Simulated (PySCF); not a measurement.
Donors bound to B(Cl)3. Gas-phase values, no solvent. One relaxed conformer stands for each flexible species; it need not be the lowest. Strings in code marks are SMILES.

Method: B3LYP-D3(BJ)/def2-TZVP // B3LYP-D3(BJ)/def2-SVP run with PySCF. All candidates: neutral, multiplicity 1. B3LYP has the VWN-RPA correlation part, as in Gaussian. Excitations are Tamm–Dancoff values on a coarser integration grid. The basis has no diffuse functions, so Rydberg states are missing or too high.

| Property | Value |
|---|---|
| T1 excitation (TDA) | 6.30 eV |
| S1 excitation (TDA) | 6.34 eV |
| HOMO | -8.09 eV |

Task: Name which member has these values.
(A) [B(Cl)3(CH3OH)]
(B) [B(Cl)3(H2O)]
(C) `ClB(Cl)Cl`
(D) [B(Cl)3(NH3)]

Result: B, [B(Cl)3(H2O)]. The others give [B(Cl)3(CH3OH)]: 6.44 eV, 6.48 eV, -7.86 eV; `ClB(Cl)Cl`: 5.39 eV, 5.57 eV, -8.82 eV; [B(Cl)3(NH3)]: 6.22 eV, 6.24 eV, -7.77 eV
